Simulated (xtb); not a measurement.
# C3H5FO (SMILES CO/C=C\F) at GFN1-xTB

What is the vertical ionisation energy of C3H5FO at GFN1-xTB? 

The calculation is run with xtb 6.7.1.

3 further runs of the same task are left out: 3 set aside as unsound or not needed.

## (1) The molecule

C3H5FO has 10 atoms, charge 0, and is taken as a singlet. As SMILES, `CO/C=C\F`. Geometry: relaxed at GFN2-xTB. This is one conformer, not always the lowest.

Bond lengths: C1–O2 1.407 Å, O2–C3 1.354 Å, C3–C4 1.327 Å, C4–F5 1.346 Å, C1–H6 1.088 Å, C1–H7 1.095 Å, C1–H8 1.095 Å, C3–H9 1.084 Å, C4–H10 1.077 Å. Some angles: C1–O2–C3 115.7°, O2–C3–C4 123.9°, C3–C4–F5 123.1°, O2–C1–H6 106.2°, O2–C1–H7 111.4°, O2–C1–H8 111.4°, O2–C3–H9 117.6°, C4–C3–H9 118.5°, C3–C4–H10 124.1°, F5–C4–H10 112.8°.

## (2) Energy and gradient at GFN1-xTB

.CHRG reads:

```
0
```

.UHF reads:

```
0
```

geom.xyz reads:

```xyz
10
start
C     -1.22939000    -0.60422000     0.95098000
O     -0.65965000     0.34391000     0.08122000
C      0.60314000     0.08022000    -0.32904000
C      1.29447000     0.86356000    -1.14645000
F      0.80429000     2.00970000    -1.65460000
H     -2.22721000    -0.23911000     1.18581000
H     -1.30563000    -1.58751000     0.47485000
H     -0.64998000    -0.69687000     1.87563000
H      1.07107000    -0.82634000     0.03604000
H      2.29888000     0.65666000    -1.47445000
```

On the command line:

```bash
xtb geom.xyz --grad --gfn1 --json | tee xtb.out
```

Standard output:

```text
* xtb version 6.7.1
   ID    Z sym.   atoms
    1    6 C      1, 3, 4
    2    8 O      2
    3    9 F      5
    4    1 H      6-10

           -------------------------------------------------
          |                Calculation Setup                |
           -------------------------------------------------

          program call               : xtb geom.xyz --grad --gfn1 --json
          coordinate file            : geom.xyz
          omp threads                :                     1

########################################################################
[WARNING] Please study the warnings concerning your input carefully
-1- prog_main_parseArguments: The use of '--gfn1' is discouraged, please use '--gfn 1' next time
########################################################################

           -------------------------------------------------
          |                 G F N 1 - x T B                 |
           -------------------------------------------------

      * Hamiltonian:
        H0-scaling (s, p, d)           1.850000    2.250000    2.000000
        zeta-weighting                 0.000000
      * Dispersion:
        s8                             2.400000
        a1                             0.630000
        a2                             5.000000
        s9                             0.000000
      * Repulsion:
        kExp                           1.500000
        rExp                           1.000000
      * Coulomb:
        alpha                          2.000000
        third order                    atomic
        anisotropic                    false
      * Halogen bond correction:
        rad-scale                      1.300000
        damping                        0.440000

          ...................................................
          :                      SETUP                      :
          :.................................................:
          :  # basis functions                  30          :
          :  # atomic orbitals                  30          :
          :  # shells                           20          :
          :  # electrons                        30          :
          :  # halogen bonds                     0          :
          :  max. iterations                   250          :
          :  Hamiltonian                  GFN1-xTB          :
          :  restarted?                      false          :
          :  GBSA solvation                  false          :
          :  PC potential                    false          :
          :  electronic temp.          300.0000000     K    :
          :  accuracy                    1.0000000          :
          :  -> integral cutoff          0.2500000E+02      :
          :  -> integral neglect         0.1000000E-07      :
          :  -> SCF convergence          0.1000000E-05 Eh   :
          :  -> wf. convergence          0.2000000E-04 e    :
          :  Broyden damping             0.4000000          :
          :  net charge                          0          :
          :  unpaired electrons                  0          :
          ...................................................

 iter      E             dE          RMSdq      gap      omega  full diag
   1    -18.9640134 -0.189640E+02  0.768E+00    5.31       0.0  T
   2    -18.9972593 -0.332459E-01  0.460E+00    5.06       1.0  T
   3    -18.9978112 -0.551962E-03  0.806E-01    4.99       1.0  T
   4    -18.9987223 -0.911111E-03  0.114E-01    5.04       1.0  T
   5    -18.9988420 -0.119652E-03  0.288E-02    5.03       1.1  T
   6    -18.9988500 -0.802324E-05  0.603E-03    5.03       5.2  T
   7    -18.9988502 -0.225684E-06  0.759E-04    5.03      41.7  T
   8    -18.9988502 -0.403345E-08  0.374E-04    5.03      84.6  T
   9    -18.9988502 -0.629065E-09  0.558E-05    5.03     566.7  T
  10    -18.9988502 -0.171703E-10  0.107E-05    5.03    2959.5  T

   *** convergence criteria satisfied after 10 iterations ***

         #    Occupation            Energy/Eh            Energy/eV
      -------------------------------------------------------------
         1        2.0000           -0.8414455             -22.8969
       ...           ...                  ...                  ...
         9        2.0000           -0.5698066             -15.5052
        10        2.0000           -0.5547338             -15.0951
        11        2.0000           -0.5345505             -14.5459
        12        2.0000           -0.5089546             -13.8494
        13        2.0000           -0.5051906             -13.7469
        14        2.0000           -0.4941980             -13.4478
        15        2.0000           -0.4125248             -11.2254 (HOMO)
        16                         -0.2277460              -6.1973 (LUMO)
        17                         -0.1487281              -4.0471
        18                         -0.1216515              -3.3103
        19                         -0.1018827              -2.7724
        20                         -0.0878150              -2.3896
       ...                                ...                  ...
        30                          0.5801297              15.7861
      -------------------------------------------------------------
                  HL-Gap            0.1847787 Eh            5.0281 eV
             Fermi-level           -0.3201354 Eh           -8.7113 eV

 SCC (total)                   0 d,  0 h,  0 min,  0.004 sec
 SCC setup                      ...        0 min,  0.000 sec (  1.328%)
 Dispersion                     ...        0 min,  0.000 sec (  0.619%)
 classical contributions        ...        0 min,  0.000 sec (  0.143%)
 integral evaluation            ...        0 min,  0.001 sec ( 22.374%)
 iterations                     ...        0 min,  0.001 sec ( 33.726%)
 molecular gradient             ...        0 min,  0.002 sec ( 40.281%)
 printout                       ...        0 min,  0.000 sec (  1.329%)

         :::::::::::::::::::::::::::::::::::::::::::::::::::::
         ::                     SUMMARY                     ::
         :::::::::::::::::::::::::::::::::::::::::::::::::::::
         :: total energy             -18.839168679573 Eh    ::
         :: gradient norm              0.014790187444 Eh/a0 ::
         :: HOMO-LUMO gap              5.028085309001 eV    ::
         ::.................................................::
         :: SCC energy               -18.998850241091 Eh    ::
         :: -> electrostatic           0.049463396023 Eh    ::
         :: repulsion energy           0.162085504564 Eh    ::
         :: dispersion energy         -0.002403943045 Eh    ::
         :: halogen bond corr.         0.000000000000 Eh    ::
         :: add. restraining           0.000000000000 Eh    ::
         :: total charge               0.000000000000 e     ::
         :::::::::::::::::::::::::::::::::::::::::::::::::::::

           -------------------------------------------------
          |                Property Printout                |
           -------------------------------------------------

    * Orbital Energies and Occupations

         #    Occupation            Energy/Eh            Energy/eV
      -------------------------------------------------------------
         1        2.0000           -0.8414455             -22.8969
       ...           ...                  ...                  ...
         3        2.0000           -0.7060948             -19.2138
         4        2.0000           -0.6618960             -18.0111
         5        2.0000           -0.6424463             -17.4819
         6        2.0000           -0.6097647             -16.5925
         7        2.0000           -0.6089880             -16.5714
         8        2.0000           -0.5927940             -16.1307
         9        2.0000           -0.5698066             -15.5052
        10        2.0000           -0.5547338             -15.0951
        11        2.0000           -0.5345505             -14.5459
        12        2.0000           -0.5089546             -13.8494
        13        2.0000           -0.5051906             -13.7469
        14        2.0000           -0.4941980             -13.4478
        15        2.0000           -0.4125248             -11.2254 (HOMO)
        16                         -0.2277460              -6.1973 (LUMO)
        17                         -0.1487281              -4.0471
        18                         -0.1216515              -3.3103
        19                         -0.1018827              -2.7724
        20                         -0.0878150              -2.3896
        21                         -0.0742945              -2.0217
        22                          0.0003817               0.0104
        23                          0.0733925               1.9971
        24                          0.1482251               4.0334
        25                          0.2467901               6.7155
        26                          0.2699320               7.3452
       ...                                ...                  ...
        30                          0.5801297              15.7861
      -------------------------------------------------------------
                  HL-Gap            0.1847787 Eh            5.0281 eV
             Fermi-level           -0.3201354 Eh           -8.7113 eV

  Mulliken/CM5 charges         n(s)   n(p)   n(d)
     1      0.17132  0.04990   0.971  2.858  0.000
     2     -0.40183 -0.49679   1.671  4.731  0.000
     3      0.18496  0.15765   0.988  2.827  0.000
     4      0.15328  0.12019   1.012  2.835  0.000
     5     -0.24831 -0.27266   1.824  5.425  0.000
     6      0.04406  0.10493   0.956  0.000  0.000
     7      0.02220  0.08102   0.978  0.000  0.000
     8      0.02211  0.08094   0.978  0.000  0.000
     9      0.02189  0.08653   0.978  0.000  0.000
    10      0.03032  0.08830   0.970  0.000  0.000

Wiberg/Mayer (AO) data.
largest (>0.10) Wiberg bond orders for each atom

 ---------------------------------------------------------------------------
     #   Z sym  total        # sym  WBO       # sym  WBO       # sym  WBO
 ---------------------------------------------------------------------------
     1   6      3.909 --     6      0.983     8      0.981     7      0.981
                             2      0.940
     2   8      2.152 --     3      1.036     1      0.940     4      0.102
     3   6      3.918 --     4      1.817     2      1.036     9      0.960
     4   6      3.858 --     3      1.817    10      0.969     5      0.945
                             2      0.102
     5   9      1.072 --     4      0.945
     6   1      1.015 --     1      0.983
     7   1      1.011 --     1      0.981
     8   1      1.010 --     1      0.981
     9   1      1.003 --     3      0.960
    10   1      1.009 --     4      0.969
 ---------------------------------------------------------------------------

Topologies differ in total number of bonds
Writing topology from bond orders to xtbtopo.mol

 dipole moment from electron density (au)
     X       Y       Z
   0.3058  -1.3913   0.7509  total (Debye):    4.093

           -------------------------------------------------
          | TOTAL ENERGY              -18.839168679573 Eh   |
          | GRADIENT NORM               0.014790187444 Eh/α |
          | HOMO-LUMO GAP               5.028085309001 eV   |
           -------------------------------------------------

------------------------------------------------------------------------
------------------------------------------------------------------------
 total:
 * wall-time:     0 d,  0 h,  0 min,  0.008 sec
 *  cpu-time:     0 d,  0 h,  0 min,  0.008 sec
 * ratio c/w:     1.000 speedup
 SCF:
 * wall-time:     0 d,  0 h,  0 min,  0.004 sec
 *  cpu-time:     0 d,  0 h,  0 min,  0.004 sec
 * ratio c/w:     1.000 speedup
```

Standard error:

```text
normal termination of xtb
```

Run time: 0.017 s. Hardware: 1 thread of Arm Neoverse V2, shared host.

(Continued in part 2 of 2.)
